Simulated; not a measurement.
I need a ranking of conformers of C₅H₈O, SMILES O=CCC1CC1. Use the program through its Python package. Settings (for the species named): PBE, 6-31G* basis, multiplicity 1.

The script, `c5h8o_conformers.py`:
```python
"""Conformer energies of C5H8O."""

import logging
import sys

import dft as az
from rdkit import Chem
from rdkit.Chem import AllChem

logging.basicConfig(stream=sys.stdout, format="%(levelname)s %(message)s")
logger = logging.getLogger("run")
logger.setLevel(logging.INFO)

rd = Chem.AddHs(Chem.MolFromSmiles("O=CCC1CC1"))
ids = list(AllChem.EmbedMultipleConfs(rd, numConfs=20, randomSeed=550, pruneRmsThresh=0.4))
field = [energy for _, energy in AllChem.MMFFOptimizeMoleculeConfs(rd)]
distinct = {round(e, 2): i for i, e in zip(ids, field)}
chosen = sorted(distinct.items())[:3]
found = []
for force_field, index in chosen:
    system = az.Crystal.molecule()
    for atom, xyz in zip(rd.GetAtoms(), rd.GetConformer(index).GetPositions()):
        system = system.atom(atom.GetSymbol(), xyz.round(5).tolist())
    calculation = system.calculation().basis(gaussian="6-31G*").functional("pbe")
    found.append(calculation.run().report["free_energy_ev"])
logger.info("conformer   MMFF (kcal/mol)   this level (kcal/mol)")
for (force_field, index), e in zip(chosen, found):
    logger.info(f"{index:9d} {force_field - chosen[0][0]:17.2f} {23.060548 * (e - min(found)):17.3f}")
```

```console
$ python c5h8o_conformers.py
INFO conformer   MMFF (kcal/mol)   this level (kcal/mol)
INFO         7              0.00             0.000
INFO         4              0.45             0.786
INFO         9              0.83             0.839
```

Reading the output:
- The settings weren't tested for convergence.
- The conformers keep their force-field geometries.
- Finished in 11 s on 1 thread of Arm Neoverse V1 (shared host), peak memory 0.26 GiB.
